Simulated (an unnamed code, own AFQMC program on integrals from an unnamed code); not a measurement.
**Atomization energy of C₂H₆AlBrO, singlet**

```yaml
atoms:
  - { symbol: C, position_ang: [-0.8915, -0.1398, -1.4410] }
  - { symbol: C, position_ang: [-0.2779, -0.7212, -0.1686] }
  - { symbol: Al, position_ang: [0.7200, 0.4909, 0.9807] }
  - { symbol: O, position_ang: [1.4112, -0.0987, 2.4158] }
  - { symbol: Br, position_ang: [0.9954, 2.6853, 0.4673] }
  - { symbol: H, position_ang: [-0.1268, 0.2921, -2.1056] }
  - { symbol: H, position_ang: [-1.4326, -0.9053, -2.0207] }
  - { symbol: H, position_ang: [-1.6072, 0.6677, -1.2201] }
  - { symbol: H, position_ang: [0.4094, -1.5540, -0.4078] }
  - { symbol: H, position_ang: [-1.0553, -1.1810, 0.4694] }
  - { symbol: H, position_ang: [1.9205, 0.4071, 3.0512] }
```

Atoms in their ground-state spins without spin–orbit coupling (mostly on UHF) minus the molecule (RHF), without zero-point energy. The geometry is a stationary point, not shown to be a minimum.

Basis def2-SVP. Only valence electrons are correlated. Integrals, coupled cluster, full CI and functionals: unnamed code; the random walks run on the same integrals in our own AFQMC program. The CISD trial takes its coefficients from CCSD amplitudes. Released means that phaseless walkers are propagated on without the constraint, phases kept. ± is one standard error of the sampling. No spin–orbit coupling. The errors of all members are added in quadrature.

No full CI on the walks' own integrals is used here. The released AFQMC energy serves as the reference, which it does only where one determinant dominates, the energy is flat over the last release times and near the phaseless one (40 meV or 2 meV an electron, half that with transition metals). On small molecules, where full CI could be run and the noise was under 10 meV, such values lay within 10 meV of it in 19 cases of 20, a flattering rate, since the rule was set on those same cases; what remains of the bias isn't in the error bar. Each member takes its own surest rung, up to full CI.

The best estimate is CCSD(T) at the basis-set limit (CBS: def2-TZVPP and def2-QZVPP, with their diffuse functions for anions and beside diffuse sets, CCSD(T) itself extrapolated) plus the step from CCSD(T) to AFQMC with the constraint released in def2-SVP. Rows without CBS are in def2-SVP, the functionals in def2-TZVP; B2PLYP and the wave-function rows carry a basis error of their own. Core correlation and relativity beyond core potentials are missing, and ± holds the sampling alone.

Cautions: inner d shell frozen; no relativity below Rb; no spin-orbit coupling; C₂H₆AlBrO (singlet): the released value is read at 0.90 1/Eh with a noise of 13 meV, more than in the cases checked (meV from the phaseless value at times in 1/Eh: -2 ± 9 at 0.21, -8 ± 10 at 0.42, -12 ± 13 at 0.63, 15 ± 13 at 0.90); other spins of the molecule weren't checked.

```csv
level,atomization energy (eV)
r2SCAN,42.645
CCSD,40.101
PBE,42.803
```

**Question.** From these cheaper values, estimate the atomization energy at the level of the best estimate.

**Answer.** 42.722 ± 0.013 eV (best estimate, highest rung released AFQMC).

```
         level  atomization energy (eV)  error against the best estimate (eV)
            HF                   32.138                       -10.584 ± 0.013
           MP2                   41.036                        -1.686 ± 0.013
       CCSD(T)                   40.453                        -2.268 ± 0.013
 ph-AFQMC/CISD           40.499 ± 0.008                        -2.223 ± 0.015
released AFQMC           40.463 ± 0.014                                -2.259
        HF/CBS                   31.925                       -10.797 ± 0.013
       MP2/CBS                   43.455                         0.733 ± 0.013
   CCSD(T)/CBS                   42.703                        -0.018 ± 0.013
          PBE0                   42.261                        -0.461 ± 0.013
         B3LYP                   41.948                        -0.774 ± 0.013
       wB97M-V                   42.536                        -0.186 ± 0.013
        B2PLYP                   41.865                        -0.857 ± 0.013
```

Correlation beyond CCSD(T) changes it by less than twice the noise. Going to the basis-set limit adds 2.250 eV at CCSD(T). The perturbative (T) step is worth +0.353 eV.

Best estimates are given only where the step beyond CCSD(T) is under 0.3 eV and no member's determinant is very poor (T1 over 0.05, or 0.07 for open shells, ⟨S²⟩ too high by 0.3, two states mixed), so the hardest cases are missing from such tables.

The functionals ran in a triple-zeta set and keep a basis error of their own, a few kJ/mol for each bond in atomization energies and more for double hybrids, so close places among them and the extrapolated levels can swap.

Each member of a difference takes its own highest rung, so a best estimate needn't equal the limit plus the step of one row. Released energies are given only where the last usable release times agree within the noise; a slower fall can still hide under it.

Run times (inputs of 11 atoms) on AMD EPYC 7R13 (Zen 3), for example: PBE/def2-SVP in the unnamed code, 6 s on one thread; CCSD(T)/def2-SVP in the unnamed code, 6 s on one NVIDIA H100 GPU, with one thread; PBE0/def2-SVP in the unnamed code, 7.5 s on one thread; B2PLYP/def2-SVP in the unnamed code, 9 s on one thread; wB97M-V/def2-SVP in the unnamed code, 25 s on one thread. The hosts and some GPUs were shared with other jobs. The unnamed code was a development build.
